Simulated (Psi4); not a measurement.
# S2F2 (Difluorodisulfane): SCAN/6-311+G(d,p) (density fitting with cc-pvdz-jkfit, sweep point 2)

What is the vertical singlet–triplet gap of S2F2 (Difluorodisulfane) at SCAN/6-311+G** (density fitting with cc-pvdz-jkfit, sweep point 2)? 

The results are computed with Psi4 1.11.

4 further runs of the same task are left out: 4 that didn't finish.

## Step 1: The structure to begin with

S2F2: 4 atoms, total charge 0, spin state singlet. SMILES: `FSSF`. The coordinates come from a PBE0-D4/def2-TZVP relaxation.

Bond lengths: F1–S2 1.631 Å, S2–S3 1.890 Å, S3–F4 1.631 Å. Angles: F1–S2–S3 108.6°, S2–S3–F4 108.6°.

## Step 2: A single-point energy at SCAN/6-311+G(d,p) (density fitting with cc-pvdz-jkfit, sweep point 2)

File job.inp:

```
memory 1600 MB

molecule m {
  0 1
  F     -1.783750    -0.199930    -0.621590
  S     -0.467670     0.764150    -0.632370
  S      1.044990    -0.276390    -0.184720
  F      1.206410    -0.287820     1.438680
  symmetry c1
}

set {
  basis                6-311+G**
  puream               true
  scf_type             df
  dft_radial_points    99
  dft_spherical_points 590
  df_basis_scf         cc-pvdz-jkfit
}

e_tot = energy('scan')
print_variables()
```

On the command line:

```
psi4 -n 1 job.inp job.out
```

job.out:

```text
[...]
  Running in c1 symmetry.
[...]
  Nuclear repulsion =  230.128319113788450
[...]
  Multiplicity = 1
[...]
  Nalpha       = 25
  Nbeta        = 25
[...]
    Number of basis functions: 104
[...]
   @DF-RKS iter   1:  -996.02646056339245    4.36991e-02   6.14619e-03 ADIIS/DIIS
[...]
   @DF-RKS iter   8:  -996.11256137048338   -4.56502e-08   7.12912e-07 DIIS
[...]
    Orbital Energies [Eh]
    ---------------------
    Doubly Occupied:
       1A    -88.639008     2A    -88.638994     3A    -24.514816
       4A    -24.514791     5A     -7.973110     6A     -7.972957
       7A     -5.922341     8A     -5.922101     9A     -5.915321
      10A     -5.914673    11A     -5.907836    12A     -5.907824
      13A     -1.198804    14A     -1.194504    15A     -0.840223
      16A     -0.647735    17A     -0.529935    18A     -0.473034
      19A     -0.463709    20A     -0.431754    21A     -0.430486
      22A     -0.409308    23A     -0.341906    24A     -0.289869
      25A     -0.282712
[...]
  @DF-RKS Final Energy:  -996.11256137048338
   => Energetics <=
    Nuclear Repulsion Energy =            230.1283191137884501
    One-Electron Energy =               -1835.8506429930118884
    Two-Electron Energy =                 682.0036293333125741
    DFT Exchange-Correlation Energy =     -72.3938668245724131
    Empirical Dispersion Energy =           0.0000000000000000
    VV10 Nonlocal Energy =                  0.0000000000000000
    Total Energy =                       -996.1125613704833768
[...]
 Multipole Moments:
 ------------------------------------------------------------------------------------
     Multipole            Electronic (a.u.)      Nuclear  (a.u.)        Total (a.u.)
 ------------------------------------------------------------------------------------
 L = 1.  Multiply by 2.5417464519 to convert [e a0] to [Debye]
 Dipole X            :         -0.3465206            0.6946095            0.3480888
 Dipole Y            :         -0.2930164            0.5868381            0.2938218
 Dipole Z            :          0.4908350           -0.9830746           -0.4922396
 Magnitude           :                                                    0.6706690
[...]
```

It took 20 s on 1 thread of Intel Xeon at 2.70GHz, shared host; peak memory 0.84 GiB.

## Step 3: The triplet, same level

File f2s2.inp:

```
memory 1600 mb

molecule mol {
  0 3
  F     -1.783750    -0.199930    -0.621590
  S     -0.467670     0.764150    -0.632370
  S      1.044990    -0.276390    -0.184720
  F      1.206410    -0.287820     1.438680
  symmetry c1
}

set reference uks
set puream true
set scf_type df
set dft_radial_points 99
set dft_spherical_points 590
set df_basis_scf cc-pvdz-jkfit
set maxiter 100

E, wfn = energy("scan/6-311+G**", return_wfn=True)
print_variables()
```

On the command line:

```
psi4 f2s2.inp f2s2.out -n 1
```

f2s2.out:

```text
[...]
  Running in c1 symmetry.
[...]
  Nuclear repulsion =  230.128319113788450
[...]
  Multiplicity = 3
[...]
  Nalpha       = 26
  Nbeta        = 24
[...]
    Number of basis functions: 104
[...]
   @DF-UKS iter   1:  -995.86973539278119    2.00424e-01   6.25603e-03 DIIS/ADIIS
[...]
   @DF-UKS iter  11:  -995.96303256709484   -2.30281e-07   9.71660e-07 DIIS
[...]
   @S^2 Observed:                2.010331731E+00
[...]
    Orbital Energies [Eh]
    ---------------------
    Alpha Occupied:
       1A    -88.642786     2A    -88.642781     3A    -24.515148
       4A    -24.515135     5A     -7.975993     6A     -7.975844
       7A     -5.924290     8A     -5.923884     9A     -5.917973
      10A     -5.917781    11A     -5.916210    12A     -5.915917
      13A     -1.206996    14A     -1.202455    15A     -0.859724
      16A     -0.667030    17A     -0.542417    18A     -0.487240
      19A     -0.475431    20A     -0.447850    21A     -0.442207
      22A     -0.417500    23A     -0.352464    24A     -0.317085
      25A     -0.307304    26A     -0.135835
    Alpha Virtual:
[...]
  @DF-UKS Final Energy:  -995.96303256709484
   => Energetics <=
    Nuclear Repulsion Energy =            230.1283191137884501
    One-Electron Energy =               -1835.6210819680834447
    Two-Electron Energy =                 681.9346769157931476
    DFT Exchange-Correlation Energy =     -72.4049466285928816
    Empirical Dispersion Energy =           0.0000000000000000
    VV10 Nonlocal Energy =                  0.0000000000000000
    Total Energy =                       -995.9630325670948423
[...]
 Multipole Moments:
 ------------------------------------------------------------------------------------
     Multipole            Electronic (a.u.)      Nuclear  (a.u.)        Total (a.u.)
 ------------------------------------------------------------------------------------
 L = 1.  Multiply by 2.5417464519 to convert [e a0] to [Debye]
 Dipole X            :         -0.4192382            0.6946095            0.2753713
 Dipole Y            :         -0.3541796            0.5868381            0.2326585
 Dipole Z            :          0.5933625           -0.9830746           -0.3897121
 Magnitude           :                                                    0.5308812
[...]
```

Run time: 46 s. Hardware: 1 thread of Intel Xeon at 2.70GHz, shared host; peak memory 0.84 GiB.

## Step 4: Summary of results

At SCAN/6-311+G** (density fitting with cc-pvdz-jkfit, sweep point 2):

| quantity | value |
| --- | --- |
| singlet: total energy | -996.11256 Eh |
| singlet: dipole moment | 1.70 D |
| singlet: HOMO energy | -7.69 eV |
| singlet: LUMO energy | -2.72 eV |
| singlet: HOMO–LUMO gap | 4.97 eV |
| triplet: total energy | -995.96303 Eh |
| triplet: dipole moment | 1.35 D |
| triplet: HOMO energy (highest over α and β) | -3.70 eV |
| triplet: ⟨S²⟩ | 2.010 |
| vertical energy of the triplet above the singlet | 4.069 eV |

What this shows: At this shape the triplet lies 4.07 eV (94 kcal/mol) above the singlet.
